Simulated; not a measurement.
PBE against CCSD(T) for [water]+. Each level is taken at its own relaxed geometries (where no basis is named, def2-TZVP; correlated levels with the program's default frozen cores; DFT functionals carry a dispersion term only where D3 is named; B3LYP without a tag has the VWN-RPA local term).

The structure compared is the lowest at CCSD(T) among those that both levels reach and that pass the checks made (modes over 15 cm⁻¹, clear bonding, no singlet with degenerate open orbitals and, where defined, T1 under 0.022 for singlets or 0.03 for open shells and <S²> within 0.1 of the pure value). Its geometry at CCSD(T):

```xyz
3

O      0.0093     0.3861     0.0192
H     -0.8257    -0.1737    -0.0007
H      0.8164    -0.2124    -0.0185
```
Charge +1, spin multiplicity 2.

```tsv
quantity	B3LYP/6-31G*	PBE	r2SCAN	B3LYP (VWN5)	PBE0	MP2/6-31G*	CCSD(T)
mean O–H bond of the doublet (Å)	1.013	[?]	1.006	1.008	1.004	1.011	1.006
highest mode of the doublet (cm⁻¹)	3349	[?]	3386	3357	3423	3424	3417
harmonic zero-point energy of the doublet (kcal/mol)	11.62	[?]	11.67	11.57	11.78	11.85	11.77
```

Task: Estimate the withheld PBE values from the levels shown.

Result: 
- mean O–H bond of the doublet (Å), PBE: 1.017
- highest mode of the doublet (cm⁻¹), PBE: 3273
- harmonic zero-point energy of the doublet (kcal/mol), PBE: 11.30

PBE − CCSD(T): mean O–H bond of the doublet (Å) +0.012; highest mode of the doublet (cm⁻¹) -144; harmonic zero-point energy of the doublet (kcal/mol) -0.46.

Open shells are unrestricted. CCSD(T) started from a stationary point reached with PBE0/def2-TZVP. Only some starts were tried; other isomers or loose complexes may lie lower. Multiplicity 4 is left out (borderline bonding at CCSD(T)). Modes are matched by rank, not by symmetry. The multiplicity alone is fixed; the levels may sit in different spatial states. 

CCSD(T) is a level with limits of its own, so these are differences from it and not errors. Differences are taken before rounding.
Like structures have the same bonds, angles within 12° and torsions within 30°; open shells and d-metal species must also agree within 0.045 Å and 12 % in the top mode, and such a diatomic may not be both longer by over 0.015 Å and stiffer by over 3 % at one level, to screen out the grossest mismatches of electronic state.
Bonds are judged by distance (1.2 times the sum of covalent radii, 1.32 for bridging hydrogen, 1.5 where pieces are held stiffly; atoms across a flat four-ring of two O, N, S or halogen bridges, and doubly bridged s-block atoms, are not joined).
